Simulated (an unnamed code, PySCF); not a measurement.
Process, species as SMILES: S (H2S) -> [SH] (HS) + H atom (the H-S bond at the site shown breaks; other sites are not compared here)
Structures are relaxed separately at B3LYP-D3(BJ)/def2-TZVP in the unnamed code.
Geometry of the first species:
```
S
H 1 1.3426
H 1 1.3426 2 92.55
```

Quantity: bond dissociation energy (enthalpy at 298 K, with B3LYP-D3(BJ) rigid-rotor harmonic-oscillator terms from PySCF), in kcal/mol. Cores are frozen in the correlated levels unless marked. Open shells are spin-unrestricted. Spin-orbit coupling is left out. Non-relativistic. FCI takes restricted orbitals. CBS(X,Y): correlation extrapolated as X^-3; Hartree-Fock from the larger set (for Q and 5 zeta extrapolated as (X+1)exp(-9√X)). [CCSD(T)-MP2]/basis is that difference in the basis named.

From measured enthalpies of formation at 298 K: 91.2 kcal/mol (S (H2S) -4.9, G2/97 table; [SH] (HS) 34.2, G2/97 table; H atom 52.1, ATcT 1.112). It holds spin-orbit effects, which the calculations lack, and core correlation, which the frozen-core levels lack. This is an older compilation, not checked against later work.

```json
[
 {"level": "HF/6-31G*", "program": "unnamed code", "bond dissociation energy (kcal/mol)": "61.1", "error against measurement": "-30.1"},
 {"level": "HF/aug-cc-pV(T+d)Z", "program": "unnamed code", "bond dissociation energy (kcal/mol)": "64.0", "error against measurement": "-27.2"},
 {"level": "BLYP/def2-TZVPD", "program": "unnamed code", "bond dissociation energy (kcal/mol)": "88.4", "error against measurement": "-2.8"},
 {"level": "revPBE-D4/def2-TZVPD", "program": "unnamed code + dftd4", "bond dissociation energy (kcal/mol)": "88.3", "error against measurement": "-2.9"},
 {"level": "PBE0/STO-3G", "program": "unnamed code", "bond dissociation energy (kcal/mol)": "106.7", "error against measurement": "15.5"},
 {"level": "PBE0/def2-QZVPP", "program": "unnamed code", "bond dissociation energy (kcal/mol)": "88.8", "error against measurement": "-2.4"},
 {"level": "LC-wPBE-D3(BJ)/def2-TZVPD", "program": "unnamed code + dftd3", "bond dissociation energy (kcal/mol)": "87.5", "error against measurement": "-3.7"},
 {"level": "RPA@PBE/cc-pV(Q+d)Z", "program": "unnamed code", "bond dissociation energy (kcal/mol)": "87.2", "error against measurement": "-4.0"},
 {"level": "MP2/def2-SVP", "program": "unnamed code", "bond dissociation energy (kcal/mol)": "83.4", "error against measurement": "-7.8"},
 {"level": "MP2/aug-cc-pV(Q+d)Z", "program": "unnamed code", "bond dissociation energy (kcal/mol)": "90.6", "error against measurement": "-0.6"},
 {"level": "RI-MP2/def2-TZVPP", "program": "unnamed code", "bond dissociation energy (kcal/mol)": "88.8", "error against measurement": "-2.4"},
 {"level": "RI-MP2/CBS(cc-pV(T+d)Z,cc-pV(Q+d)Z)", "program": "unnamed code", "bond dissociation energy (kcal/mol)": "91.4", "error against measurement": "0.2"},
 {"level": "SCS-MP2/cc-pV(T+d)Z", "program": "unnamed code", "bond dissociation energy (kcal/mol)": "89.5", "error against measurement": "-1.7"},
 {"level": "SCS-MP2/aug-cc-pV(Q+d)Z", "program": "unnamed code", "bond dissociation energy (kcal/mol)": "91.6", "error against measurement": "0.4"},
 {"level": "SCS-MP2/cc-pV(5+d)Z", "program": "unnamed code", "bond dissociation energy (kcal/mol)": "92.0", "error against measurement": "0.8"},
 {"level": "CCSD/cc-pV(D+d)Z", "program": "unnamed code", "bond dissociation energy (kcal/mol)": "84.4", "error against measurement": "-6.8"},
 {"level": "CCSD/cc-pV(T+d)Z", "program": "unnamed code", "bond dissociation energy (kcal/mol)": "88.2", "error against measurement": "-3.0"},
 {"level": "CCSD(T)/cc-pVTZ", "program": "unnamed code", "bond dissociation energy (kcal/mol)": "88.7", "error against measurement": "-2.5"},
 {"level": "FCI/STO-3G", "program": "unnamed code", "bond dissociation energy (kcal/mol)": "93.1", "error against measurement": "1.9"},
 {"level": "RI-MP2/CBS(def2-TZVPP,def2-QZVPP)+[CCSD(T)-MP2]/def2-SVP", "program": "unnamed code", "bond dissociation energy (kcal/mol)": "92.9", "error against measurement": "1.7"},
 {"level": "CCSD(T)/CBS(cc-pV(Q+d)Z,cc-pV(5+d)Z)", "program": "unnamed code", "bond dissociation energy (kcal/mol)": "91.6", "error against measurement": "0.4"}
]
```
